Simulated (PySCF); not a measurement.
Donors bound to Zr(F)4. All species are isolated molecules in the gas phase. One relaxed conformer stands for each flexible species; it need not be the lowest. Strings in code marks are SMILES.

The HOMO from two functionals at the same geometries (BP86-D3(BJ)/def2-SVP), both in PySCF: PBE-D3(BJ)/def2-TZVP and TPSSh-D3(BJ)/def2-TZVP. 

```csv
species,PBE-D3(BJ)/def2-TZVP (eV)
free Lewis acid ([Zr(F)4]),-10.14
free base NH3 (`N`),-6.15
adduct with H2O ([Zr(F)4(H2O)]),-9.07
free base H2O (`O`),-6.96
adduct with CH3OH ([Zr(F)4(CH3OH)]),-8.23
free base CH3OH,-6.19
free base N(CH3)3 (`CN(C)C`),-4.79
free base pyridine,-5.89
adduct with CH3CN ([Zr(F)4(CH3CN)]),-8.78
free base CH3CN,-8.01
```

**Question.** What does TPSSh-D3(BJ)/def2-TZVP give for each?

**Answer.** 
- free Lewis acid ([Zr(F)4]): -11.06
- free base NH3 (`N`): -6.91
- adduct with H2O ([Zr(F)4(H2O)]): -9.97
- free base H2O (`O`): -7.84
- adduct with CH3OH ([Zr(F)4(CH3OH)]): -9.09
- free base CH3OH: -7.00
- free base N(CH3)3 (`CN(C)C`): -5.41
- free base pyridine: -6.62
- adduct with CH3CN ([Zr(F)4(CH3CN)]): -9.65
- free base CH3CN: -8.59
Over these rows, drawn at random from the members with no instability flagged (it was tested for open shells, ions and some series alone), PBE minus TPSSh-D3(BJ): mean +0.79 eV, from +0.58 eV to +0.92 eV.
